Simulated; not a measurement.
`F[C@H]1[C@H](F)[C@H]1F` + H₂ → `F[C@H]1C[C@@H]1F` + H–F at 600 K and 1 bar (hydrogenolysis of a C–F bond).

Gas-phase electronic energies from the program, PBE0-D4/def2-TZVP geometries. CBS: MP2 limit from def2 TZ/QZ plus the TZ coupled-cluster correction, frozen cores. This one scheme is used for every species.

```json
{"species": "`F[C@H]1[C@H](F)[C@H]1F`", "CCSD(T)/CBS energy (Eh)": "-415.25846", "H − E (kJ/mol)": "203.9", "S (J/(mol·K))": "390.0"}
{"species": "H₂", "CCSD(T)/CBS energy (Eh)": "-1.17544", "H − E (kJ/mol)": "43.9", "S (J/(mol·K))": "150.8"}
{"species": "`F[C@H]1C[C@@H]1F`", "CCSD(T)/CBS energy (Eh)": "-316.08950", "H − E (kJ/mol)": "219.0", "S (J/(mol·K))": "356.4"}
{"species": "H–F", "CCSD(T)/CBS energy (Eh)": "-100.39570", "H − E (kJ/mol)": "42.3", "S (J/(mol·K))": "194.0"}
```

H − E and S are ideal-gas, rigid-rotor, harmonic terms from PBE0-D4/def2-TZVP, for one conformer and one mirror image of each species. For small species the MP2-based limit differs from directly extrapolated CCSD(T) by up to some mEh (0.8 for H₂); such offsets cancel only in part. 1 Eh = 2625.50 kJ/mol, R = 8.31446 J/(mol·K).

Task: By hand: ΔE, ΔH, ΔS and ΔG.

Result: ΔE = (-316.08950) + (-100.39570) − (-415.25846) − (-1.17544) = -0.05130 Eh = -134.7 kJ/mol. Δ(H − E) = 219.0 + 42.3 − 203.9 − 43.9 = 13.5, so ΔH = -121.2 kJ/mol. ΔS = 356.4 + 194.0 − 390.0 − 150.8 = 9.6 J/(mol·K). ΔG = -121.2 − 600 × (9.6)/1000 = -127.0 kJ/mol.

Task: By hand: the equilibrium constant, and the temperature at which ΔG would vanish if ΔH and ΔS stayed fixed.

Result: log₁₀ K = −ΔG/(RT ln 10) = 11.1. ΔH and −TΔS have one sign here, so there is no such temperature.

The number of gas molecules stays the same, so ΔS is small and ΔH decides. A doubt of 5 kJ/mol in ΔE shifts log₁₀ K by 0.4 here. Other conformers and mirror images would add mixing entropy, several J/(mol·K) or more a flexible species. These are equilibria of isolated gas molecules and say nothing of rates. Largest T1 diagnostic: 0.011 (customary marks: 0.02 for closed shells, 0.045 for open ones).

ΔS is within the doubt of such terms, so its sign, and with it that verdict, could turn.

Wall times of runs on species here (2 to 9 atoms): PBE0-D4/def2-TZVP relaxation (4 runs), 0.15 to 18 s each on 2 to 4 threads, plus one NVIDIA H100 GPU for one of the runs; PBE0-D4/def2-TZVP vibrational analysis (4 runs), 0.15 s to 1.7 min each on 2 to 4 threads, plus one NVIDIA H100 GPU for one of the runs. They ran on AMD EPYC 7R13 or Arm Neoverse V1 (where recorded). Some hosts and some GPUs were shared, so the times are rough. The program was a development build.
